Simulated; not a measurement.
A nudged elastic band was laid between two geometries of AlH5N2 + H (9 atoms, charge 0, multiplicity 2).

The calculation used UKS B3LYP-D4/6-31G* in the program.

```json
{
  "movable images": "5",
  "climbing image": "yes",
  "spring": "5.0 eV/Å²",
  "optimiser": "quadratic models (default)",
  "start path": "through a guess of the saddle point",
  "force threshold": "0.05 eV/Å",
  "iteration limit": "60",
  "end points": "relaxed"
}
```

Image 0:

```xyz
9
Properties=species:S:1:pos:R:3
Al 0.006 0.019 -0.148
H 0.007 0.086 1.435
N 1.549 0.111 -1.036
H 1.666 0.081 -2.040
H 2.449 0.204 -0.582
N -1.538 -0.148 -1.022
H -2.437 -0.201 -0.561
H -1.657 -0.203 -2.026
H -0.045 0.050 3.740
```

Image 6:

```xyz
9
Properties=species:S:1:pos:R:3
Al 0.271 -0.987 -1.013
H -0.861 0.088 2.143
N 1.693 -0.044 -1.556
H 2.577 -0.457 -1.827
H 1.741 0.967 -1.620
N -1.200 -0.098 -0.498
H -2.063 -0.546 -0.217
H -1.323 0.908 -0.535
H -0.835 0.168 2.883
```

Question: Which bonds break or form, and what moves?

Answer: Bonds broken: Al1–H2. Bonds formed: H2–H9. AlH5N2 + H becomes AlH4N2 + H2.

Question: What energy profile does the band end with?

Answer: The forces met the threshold. The highest image is number 1 of 0 to 6, 1.5 kJ/mol above the first end and 88.9 kJ/mol above the last; the last end lies 87.4 kJ/mol below the first. The profile has 2 maxima (images 1, 3) with wells between them (image 2): this band takes more than one step, which may be the mechanism or a detour left from its start path. A vibrational analysis at the climbing image gives one clearly imaginary mode, 372i cm⁻¹: a first-order saddle point.

| image | path coordinate (Å) | energy (kJ/mol) | Al1–H2 (Å) | H2–H9 (Å) |
| --- | --- | --- | --- | --- |
| 0 | 0.00 | 0.0 | 1.58 | 2.31 |
| 1 | 0.71 | 1.5 | 1.62 | 1.53 |
| 2 | 2.48 | -82.4 | 3.19 | 0.74 |
| 3 | 4.24 | -79.9 | 3.90 | 0.74 |
| 4 | 6.00 | -80.3 | 4.09 | 0.74 |
| 5 | 7.77 | -82.8 | 3.50 | 0.74 |
| 6 | 9.53 | -87.4 | 3.52 | 0.75 |

Question: What is the geometry of the highest image?

Answer: 
```xyz
9
Properties=species:S:1:pos:R:3
Al 0.000 0.004 -0.075
H -0.005 0.063 1.548
N 1.547 0.112 -0.951
H 1.670 0.087 -1.955
H 2.444 0.208 -0.491
N -1.543 -0.167 -0.948
H -2.441 -0.231 -0.486
H -1.663 -0.213 -1.952
H -0.009 0.137 3.071
```

The band took 22 iterations and of the order of 5 core-minutes.

Time of the run: 5.3 min on 1 thread of Arm Neoverse V2 (shared host), peak memory 0.15 GiB.
